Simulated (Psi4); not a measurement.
# CH4Si (SMILES C[SiH]) at PBE/def2-TZVP

What is the energy change on altering one bond length of CH4Si at PBE/def2-TZVP? 

Program for the calculation: Psi4 1.11.

1 further run of the same task is left out (set aside as unsound or not needed).

### 1 The molecule

The species is CH4Si (6 atoms), meant as a singlet with charge 0. As SMILES, `C[SiH]`. Geometry: relaxed at PBE0-D4/def2-TZVP.

Bond lengths: C1–Si2 1.892 Å, C1–H3 1.098 Å, C1–H4 1.091 Å, C1–H5 1.098 Å, Si2–H6 1.531 Å. Angles: C1–Si2–H6 94.2°, Si2–C1–H3 109.7°, Si2–C1–H4 113.8°, Si2–C1–H5 109.5°, H3–C1–H4 109.0°, H3–C1–H5 105.5°, H4–C1–H5 109.0°.

### 2 A single-point energy at PBE/def2-TZVP

ch4si.py

```python
import psi4

psi4.set_memory(2200000000)
psi4.set_num_threads(1)
psi4.core.set_output_file('psi4.out', False)

m = psi4.geometry("""
0 1
C     -0.093500    -0.366000    -0.370300
Si     0.917300     0.209800     1.122300
H     -1.156900    -0.410100    -0.102200
H      0.215000    -1.335600    -0.763000
H     -0.024000     0.382000    -1.170800
H      0.142200     1.520000     1.284000
symmetry c1
no_reorient
no_com
""")

options = {'basis': 'def2-TZVP', 'reference': 'rks', 'puream': True, 'e_convergence': 1e-09, 'd_convergence': 1e-08, 'scf_type': 'pk', 'dft_radial_points': 99, 'dft_spherical_points': 590}
psi4.set_options(options)

energy_value, wavefunction = psi4.energy("pbe", return_wfn=True)
psi4.oeprop(wavefunction, "DIPOLE", "MAYER_INDICES", "QUADRUPOLE", title="PBE")
print(f'pbe energy: {energy_value:.10f} Eh')
for k, v in sorted(psi4.core.scalar_variables().items()):
    print(f'{k:45s} {v:18.10f}')
```

Started as:

```bash
python ch4si.py
```

psi4.out:

```text
=> Loading Basis Set <=

    Name: DEF2-TZVP
    Role: ORBITAL
    Keyword: BASIS

         ---------------------------------------------------------
                                   SCF
                              RKS Reference
                        1 Threads,   2098 MiB Core
         ---------------------------------------------------------

  ==> Geometry <==

    Molecular point group: c1
    Full point group: C1

    Geometry (in Angstrom), charge = 0, multiplicity = 1:

       Center              X                  Y                   Z               Mass
    ------------   -----------------  -----------------  -----------------  -----------------
         C           -0.093500000000    -0.366000000000    -0.370300000000    12.000000000000
         SI           0.917300000000     0.209800000000     1.122300000000    27.976926534650
         H           -1.156900000000    -0.410100000000    -0.102200000000     1.007825032230
         H            0.215000000000    -1.335600000000    -0.763000000000     1.007825032230
         H           -0.024000000000     0.382000000000    -1.170800000000     1.007825032230
         H            0.142200000000     1.520000000000     1.284000000000     1.007825032230

  Running in c1 symmetry.

  Rotational constants: A =      2.37795  B =      0.25042  C =      0.23633 [cm^-1]
  Rotational constants: A =  71289.02108  B =   7507.39888  C =   7085.08948 [MHz]
  Nuclear repulsion =   48.603693658180966

  Charge       = 0
  Multiplicity = 1
  Electrons    = 24
  Nalpha       = 12
  Nbeta        = 12

  ==> Algorithm <==

  SCF Algorithm Type is PK.
  DIIS enabled.
  MOM disabled.
  Fractional occupation disabled.
  Guess Type is SAD.
  Energy threshold   = 1.00e-09
  Density threshold  = 1.00e-08
  Integral threshold = 1.00e-12

  ==> Primary Basis <==

  Basis Set: DEF2-TZVP
    Blend: DEF2-TZVP
    Number of shells: 40
    Number of basis functions: 92
    Number of Cartesian functions: 102
    Spherical Harmonics?: true
    Max angular momentum: 3

  ==> DFT Potential <==

   => LibXC <=

    Version 7.1.2

   => Composite Functional: PBE <=

    PBE GGA Exchange-Correlation Functional

    Deriv               =              1
    GGA                 =           TRUE
    Meta                =          FALSE

    Exchange Hybrid     =          FALSE
    MP2 Hybrid          =          FALSE

   => Exchange Functionals <=

    1.0000     XC_GGA_X_PBE

   => Correlation Functionals <=

    1.0000     XC_GGA_C_PBE

   => LibXC Density Thresholds  <==

    XC_GGA_C_PBE:  1.00E-12
    XC_GGA_X_PBE:  1.00E-15

   => Molecular Quadrature <=

    Radial Scheme          =       TREUTLER
    Pruning Scheme         =           NONE
    Nuclear Scheme         =       TREUTLER

    Blocking Scheme        =         OCTREE
    BS radius alpha        =              1
    Pruning alpha          =              1
    Radial Points          =             99
    Spherical Points       =            590
    Total Points           =         334751
    Total Blocks           =           2452
    Max Points             =            256
    Max Functions          =             92
    Weights Tolerance      =       1.00E-15

  ==> Integral Setup <==

  Using in-core PK algorithm.
   Calculation information:
      Number of atoms:                   6
      Number of AO shells:              40
      Number of primitives:             71
      Number of atomic orbitals:       102
      Number of basis functions:        92

      Integral cutoff                 1.00e-12
      Number of threads:                 1

  Performing in-core PK
  Using 18305562 doubles for integral storage.
  We computed 328328 shell quartets total.
  Whereas there are 336610 unique shell quartets.

  ==> DiskJK: Disk-Based J/K Matrices <==

    J tasked:                  Yes
    K tasked:                   No
    wK tasked:                  No
    Memory [MiB]:              770
    Schwarz Cutoff:          1E-12

  Cached 100.0% of DFT collocation blocks in 0.785 [GiB].

  Minimum eigenvalue in the overlap matrix is 1.3446647409E-03.
  Reciprocal condition number of the overlap matrix is 1.9461809727E-04.
    Using symmetric orthogonalization.

  ==> Pre-Iterations <==

  SCF Guess: Superposition of Atomic Densities via on-the-fly atomic UHF (no occupation information).

   -------------------------
    Irrep   Nso     Nmo
   -------------------------
     A         92      92
   -------------------------
    Total      92      92
   -------------------------

  ==> Iterations <==

                        Total Energy        Delta E     RMS |[F,P]|

   @RKS iter SAD:  -329.24117354941211   -3.29241e+02   0.00000e+00
   @RKS iter   1:  -329.32877918985082   -8.76056e-02   1.01385e-02 DIIS/ADIIS
   @RKS iter   2:  -328.35474421252849    9.74035e-01   1.42873e-02 DIIS/ADIIS
   @RKS iter   3:  -329.71695726378886   -1.36221e+00   2.10939e-03 DIIS/ADIIS
   @RKS iter   4:  -329.74171406513352   -2.47568e-02   8.80040e-04 DIIS/ADIIS
   @RKS iter   5:  -329.74606497736022   -4.35091e-03   1.84693e-04 DIIS/ADIIS
   @RKS iter   6:  -329.74623010320045   -1.65126e-04   9.16492e-05 DIIS
   @RKS iter   7:  -329.74629703301588   -6.69298e-05   2.58292e-05 DIIS
   @RKS iter   8:  -329.74630245784476   -5.42483e-06   3.19077e-06 DIIS
   @RKS iter   9:  -329.74630253000515   -7.21604e-08   7.22309e-07 DIIS
   @RKS iter  10:  -329.74630253378757   -3.78242e-09   2.56374e-07 DIIS
   @RKS iter  11:  -329.74630253421350   -4.25928e-10   2.16871e-08 DIIS
   @RKS iter  12:  -329.74630253421572   -2.21689e-12   6.42125e-09 DIIS
  Energy and wave function converged.

  ==> Post-Iterations <==

   Electrons on quadrature grid:
      Ntotal   =   23.9999984017 ; deviation = -1.598e-06

    Orbital Energies [Eh]
    ---------------------

    Doubly Occupied:

       1A    -65.412611     2A     -9.871574     3A     -5.054916
       4A     -3.473188     5A     -3.462724     6A     -3.459287
       7A     -0.636813     8A     -0.427337     9A     -0.367951
      10A     -0.366229    11A     -0.275591    12A     -0.193231

    Virtual:

      13A     -0.125272    14A     -0.002763    15A      0.045018
      16A      0.064338    17A      0.072391    18A      0.080720
      19A      0.161332    20A      0.161972    21A      0.174336
      22A      0.180908    23A      0.187131    24A      0.187636
      25A      0.208841    26A      0.255824    27A      0.271018
      28A      0.279571    29A      0.361445    30A      0.377743
      31A      0.408256    32A      0.417023    33A      0.448599
      34A      0.493128    35A      0.573677    36A      0.700084
      37A      0.714396    38A      0.832590    39A      0.842609
      40A      0.848366    41A      0.903754    42A      0.910531
      43A      0.931574    44A      0.949592    45A      0.965855
      46A      1.046988    47A      1.071197    48A      1.074318
      49A      1.085657    50A      1.158887    51A      1.184802
      52A      1.268228    53A      1.286827    54A      1.303460
      55A      1.428570    56A      1.457420    57A      1.504028
      58A      1.505508    59A      1.561732    60A      1.697717
      61A      1.803712    62A      1.841841    63A      1.898197
      64A      1.946624    65A      2.076607    66A      2.122081
      67A      2.200951    68A      2.237647    69A      2.250655
      70A      2.313130    71A      2.366010    72A      2.479449
      73A      2.516831    74A      2.637460    75A      2.779771
      76A      3.001744    77A      3.028133    78A      3.144757
      79A      3.180392    80A      3.235737    81A      3.240711
      82A      3.432233    83A      3.457672    84A      3.458924
      85A      4.095905    86A      4.136477    87A      4.263179
      88A      5.887921    89A      5.983566    90A      6.230468
      91A     10.242832    92A     21.865689

    Final Occupation by Irrep:
              A
    DOCC [    12 ]
    NA   [    12 ]
    NB   [    12 ]

  @RKS Final Energy:  -329.74630253421572

   => Energetics <=

    Nuclear Repulsion Energy =             48.6036936581809655
    One-Electron Energy =                -551.1255682463596486
    Two-Electron Energy =                 200.3251392399417057
    DFT Exchange-Correlation Energy =     -27.5495671859787414
    Empirical Dispersion Energy =           0.0000000000000000
    VV10 Nonlocal Energy =                  0.0000000000000000
    Total Energy =                       -329.7463025342157152

Computation Completed

Properties will be evaluated at   0.000000,   0.000000,   0.000000 [a0]

Properties computed using the SCF density matrix

 Multipole Moments:

 ------------------------------------------------------------------------------------
     Multipole            Electronic (a.u.)      Nuclear  (a.u.)        Total (a.u.)
 ------------------------------------------------------------------------------------

 L = 1.  Multiply by 2.5417464519 to convert [e a0] to [Debye]
 Dipole X            :        -21.9430050           21.6515371           -0.2914679
 Dipole Y            :         -1.7643732            1.6960292           -0.0683440
 Dipole Z            :        -24.4298809           24.0720873           -0.3577937
 Magnitude           :                                                    0.4665198

 ------------------------------------------------------------------------------------

	total time  =         17 seconds =       0.28 minutes

Properties will be evaluated at   0.000000,   0.000000,   0.000000 [a0]

Properties computed using the PBE density matrix

 Multipole Moments:

 ------------------------------------------------------------------------------------
     Multipole            Electronic (a.u.)      Nuclear  (a.u.)        Total (a.u.)
 ------------------------------------------------------------------------------------

 L = 1.  Multiply by 2.5417464519 to convert [e a0] to [Debye]
 Dipole X            :        -21.9430050           21.6515371           -0.2914679
 Dipole Y            :         -1.7643732            1.6960292           -0.0683440
 Dipole Z            :        -24.4298809           24.0720873           -0.3577937
 Magnitude           :                                                    0.4665198

 L = 2.  Multiply by 1.3450342976 to convert [e a0^2] to [Debye ang]
 Quadrupole XX       :        -64.3770088           47.2739098          -17.1030990
 Quadrupole XY       :        -10.7161374           11.7626813            1.0465439
 Quadrupole XZ       :        -55.0597366           52.7996703           -2.2600664
 Quadrupole YY       :        -37.3470112           20.8132155          -16.5337957
 Quadrupole YZ       :        -24.4675131           23.8368855           -0.6306275
 Quadrupole ZZ       :        -95.8631181           78.8083194          -17.0547987
 Traceless XX        :          1.4853706           -1.6912384           -0.2058678
 Traceless YY        :         28.5153682          -28.1519328            0.3634354
 Traceless ZZ        :        -30.0007388           29.8431712           -0.1575676

 ------------------------------------------------------------------------------------

  Mayer Bond Indices:

  Irrep: 1 Size: 6 x 6

                 1                   2                   3                   4                   5

    1     0.00000000000000     1.01665174389729     0.92296283753206     0.95026270480855     0.92249870987222
    2     1.01665174389729     0.00000000000000     0.04887506378570     0.00836699184054     0.04954693994474
    3     0.92296283753206     0.04887506378570     0.00000000000000    -0.00266419166470     0.00189958895675
    4     0.95026270480855     0.00836699184054    -0.00266419166470     0.00000000000000    -0.00265663160809
    5     0.92249870987222     0.04954693994474     0.00189958895675    -0.00265663160809     0.00000000000000
    6     0.00655358055234     0.93711961962946    -0.00236112444277     0.00589232515486    -0.00233556253541

                 6

    1     0.00655358055234
    2     0.93711961962946
    3    -0.00236112444277
    4     0.00589232515486
    5    -0.00233556253541
    6     0.00000000000000

  Atomic Valences:

 #  #
 Irrep: 1
      1:    3.818929576662458
      2:    2.060560359097736
      3:    0.968712174167043
      4:    0.959201198531155
      5:    0.968953044630197
      6:    0.944868838358474
```

Standard output:

```text
pbe energy: -329.7463025342 Eh
CURRENT ENERGY                                   -329.7463025342
CURRENT REFERENCE ENERGY                         -329.7463025342
DD SOLVATION ENERGY                                 0.0000000000
DFT FUNCTIONAL TOTAL ENERGY                      -329.7463025342
DFT TOTAL ENERGY                                 -329.7463025342
DFT VV10 ENERGY                                     0.0000000000
DFT XC ENERGY                                     -27.5495671860
GRID ELECTRONS ALPHA                               11.9999992008
GRID ELECTRONS BETA                                11.9999992008
GRID ELECTRONS TOTAL                               23.9999984017
NUCLEAR REPULSION ENERGY                           48.6036936582
ONE-ELECTRON ENERGY                              -551.1255682464
PCM POLARIZATION ENERGY                             0.0000000000
PE ENERGY                                           0.0000000000
SCF ITERATION ENERGY                             -329.7463025342
SCF ITERATIONS                                     12.0000000000
SCF TOTAL ENERGY                                 -329.7463025342
TWO-ELECTRON ENERGY                               200.3251392399
XC GRID RADIAL POINTS                              99.0000000000
XC GRID SPHERICAL POINTS                          590.0000000000
XC GRID TOTAL POINTS                           334751.0000000000
```

It took 18 s on 1 thread of AMD EPYC 7R43 (Zen 3), shared host; peak memory 1.2 GiB.

[end of part 1 of 2]
